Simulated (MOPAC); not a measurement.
MOPAC input (AM1):

```
AM1 FORCE THERMO(298,298) PRECISE LET CHARGE=1 GEO-OK AUX(PRECISION=9) THREADS=1
H4P

P    -0.00000045 1    0.00000046 1    0.00000011 1
H     0.01039200 1    1.18590633 1   -0.42398989 1
H     1.02295950 1   -0.60425516 1   -0.41795493 1
H    -1.03365882 1   -0.58607494 1   -0.41751268 1
H     0.00030984 1    0.00442123 1    1.25945688 1
```

From the last part of the output:

```
     H    5   4.083763   0.492823   0.492823   0.492823   3.816681

          HEAT OF FORMATION =     197.052058 KCALS/MOLE

          ZERO POINT ENERGY      22.886 KCAL/MOL

           NORMAL COORDINATE ANALYSIS (Total motion = 1 Angstrom)

   Root No.       1         2         3         4         5         6         7         8

                 1 T2      1 T2      1 T2      1 E       1 E       1 A1      2 T2      2 T2

                1162.2    1162.2    1162.2    1173.4    1173.4    2100.2    2691.7    2691.7

           1   -0.0065   -0.0110   -0.0229    0.0000   -0.0000   -0.0000   -0.0206   -0.0047
           2   -0.0136   -0.0192    0.0125    0.0000    0.0000   -0.0000    0.0056   -0.0186
           3   -0.0235    0.0142   -0.0009   -0.0000   -0.0000   -0.0000    0.0012    0.0058
           4   -0.0041   -0.0070   -0.0145    0.0000    0.0000    0.2500    0.4890    0.1115
           5    0.1616    0.2269   -0.1485    0.2492    0.0202   -0.0000    0.0019   -0.0063
           6    0.2780   -0.1683    0.0107    0.0202   -0.2492    0.0000    0.0004    0.0020
           7    0.1219    0.1907    0.1904    0.2349    0.0190   -0.0833    0.0903   -0.1295
           8    0.0359    0.0577    0.0804    0.0831    0.0067    0.2357   -0.2733    0.3555
           9    0.2780   -0.1683    0.0107   -0.0202    0.2492    0.0000    0.0004    0.0020
          10    0.1213    0.0297    0.2672   -0.1010   -0.2130   -0.0833    0.0347    0.1193
          11    0.2237    0.0839   -0.1543   -0.1778    0.1304   -0.1179    0.0608    0.1646
          12    0.1705    0.0794    0.0208   -0.1439   -0.0116    0.2041   -0.1016   -0.2941
          13   -0.0381    0.1262    0.2611   -0.1339    0.1939   -0.0833    0.0194    0.0432
          14   -0.0018    0.2204   -0.1630   -0.1545   -0.1573   -0.1179    0.0392    0.0570
          15   -0.0050   -0.1796   -0.0144    0.1439    0.0116   -0.2041    0.0651    0.1115

   Root No.       9

                 2 T2

                2691.7

           1   -0.0027
           2   -0.0058
           3   -0.0208
           4    0.0650
           5   -0.0020
           6   -0.0070
           7   -0.0375
           8    0.1014
           9   -0.0070
          10   -0.1076
          11   -0.1529
          12    0.2544
          13    0.1643
          14    0.2317
          15    0.3978

           MASS-WEIGHTED COORDINATE ANALYSIS (NORMAL COORDINATES)

   Root No.       1         2         3         4         5         6         7         8

                 1 T2      1 T2      1 T2      1 E       1 E       1 A1      2 T2      2 T2

                1162.2    1162.2    1162.2    1173.4    1173.4    2100.2    2691.7    2691.7

           1   -0.0791   -0.1067   -0.2413    0.0000   -0.0000   -0.0000   -0.1910   -0.0480
           2   -0.1245   -0.2070    0.1323    0.0000    0.0000   -0.0000    0.0525   -0.1845
           3   -0.2326    0.1471    0.0113   -0.0000   -0.0000   -0.0000    0.0093    0.0546
           4   -0.0091   -0.0122   -0.0276    0.0000    0.0000    0.5000    0.8174    0.2056
           5    0.2659    0.4421   -0.2827    0.4995    0.0214   -0.0000    0.0032   -0.0112
           6    0.4968   -0.3142   -0.0241    0.0214   -0.4995    0.0000    0.0006    0.0033
           7    0.2373    0.3475    0.3614    0.4710    0.0201   -0.1667    0.1521   -0.2314
           8    0.0729    0.1035    0.1527    0.1665    0.0071    0.4714   -0.4599    0.6350
           9    0.4968   -0.3142   -0.0241   -0.0214    0.4995    0.0000    0.0006    0.0033
          10    0.2477    0.0379    0.4949   -0.2180   -0.4179   -0.1667    0.0557    0.2106
          11    0.3771    0.1735   -0.3116   -0.3454    0.2742   -0.2357    0.0984    0.2908
          12    0.3041    0.1511    0.0260   -0.2884   -0.0123    0.4082   -0.1643   -0.5197
          13   -0.0372    0.2180    0.5087   -0.2529    0.3978   -0.1667    0.0337    0.0815
          14   -0.0258    0.4283   -0.2920   -0.3207   -0.3027   -0.2357    0.0673    0.1082
          15   -0.0085   -0.3381   -0.0403    0.2884    0.0123   -0.4082    0.1116    0.2101

   Root No.       9

                 2 T2

                2691.7

           1   -0.0231
           2   -0.0504
           3   -0.1904
           4    0.0990
           5   -0.0031
           6   -0.0116
           7   -0.0590
           8    0.1597
           9   -0.0116
          10   -0.1808
          11   -0.2568
          12    0.4279
          13    0.2690
          14    0.3794
          15    0.6508

          DESCRIPTION OF VIBRATIONS

 VIBRATION          3    1T2         ATOM PAIR     ENERGY CONTRIBUTION    RADIAL
 FREQUENCY          1162.23         P 1 -- H 5         +36.7% ( 52.7%)      0.0%
 TRANSITION DIPOLE   2.1479         P 1 -- H 4         +36.4% ( 52.5%)      0.1%
 TRAVEL (Ang.)       0.3599         P 1 -- H 3         +17.2% ( 36.0%)      9.0%
 REDUCED MASS        0.4477         P 1 -- H 2          +9.7% ( 27.0%)     20.8%
 EFFECTIVE MASS      2.1551
 FORCE CONSTANT      0.3563

 VIBRATION          5    1E          ATOM PAIR     ENERGY CONTRIBUTION    RADIAL
 FREQUENCY          1173.40         P 1 -- H 4         +25.0% ( 38.4%)      0.0%
 TRANSITION DIPOLE   0.0000         P 1 -- H 5         +25.0% ( 38.4%)      0.0%
 TRAVEL (Ang.)       0.4776         P 1 -- H 3         +25.0% ( 38.4%)      0.0%
 REDUCED MASS        0.2520         P 1 -- H 2         +25.0% ( 38.4%)      0.0%
 EFFECTIVE MASS      1.0079
 FORCE CONSTANT      0.2044

 VIBRATION          6    1A1         ATOM PAIR     ENERGY CONTRIBUTION    RADIAL
 FREQUENCY          2100.23         P 1 -- H 2         +25.0% ( 59.9%)    100.0%
 TRANSITION DIPOLE   0.0000         P 1 -- H 3         +25.0% ( 59.9%)    100.0%
 TRAVEL (Ang.)       0.3570         P 1 -- H 4         +25.0% ( 59.9%)    100.0%
 REDUCED MASS        0.2520         P 1 -- H 5         +25.0% ( 59.9%)    100.0%
 EFFECTIVE MASS      1.0079
 FORCE CONSTANT      0.6548

 VIBRATION          9    2T2         ATOM PAIR     ENERGY CONTRIBUTION    RADIAL
 FREQUENCY          2691.69         P 1 -- H 5         +66.3% ( 78.1%)     99.6%
 TRANSITION DIPOLE   0.7356         P 1 -- H 4         +29.3% ( 51.9%)     95.3%
 TRAVEL (Ang.)       0.2144         P 1 -- H 3          +3.2% ( 17.2%)     57.0%
 REDUCED MASS        0.5415         P 1 -- H 2          +1.2% ( 10.6%)     30.3%
 EFFECTIVE MASS      1.4118
 FORCE CONSTANT      2.3117

      SYMMETRY NUMBER FOR POINT-GROUP Td  = 12

          SYSTEM IS A GROUND STATE

 H4P

          MOLECULE IS NOT LINEAR

          THERE ARE  9 GENUINE VIBRATIONS IN THIS SYSTEM
          THIS THERMODYNAMICS CALCULATION IS LIMITED TO
          MOLECULES WHICH HAVE NO INTERNAL ROTATIONS

                    CALCULATED THERMODYNAMIC PROPERTIES
                                          *
   TEMP. (K)   PARTITION FUNCTION   H.O.F.    ENTHALPY  HEAT CAPACITY ENTROPY
                                   KCAL/MOL   CAL/MOLE    CAL/K/MOL  CAL/K/MOL

 298.00  VIB.     0.1018D+01                    60.1946     1.1467     0.2377
```

The dipole moment of an ion depends on the origin.
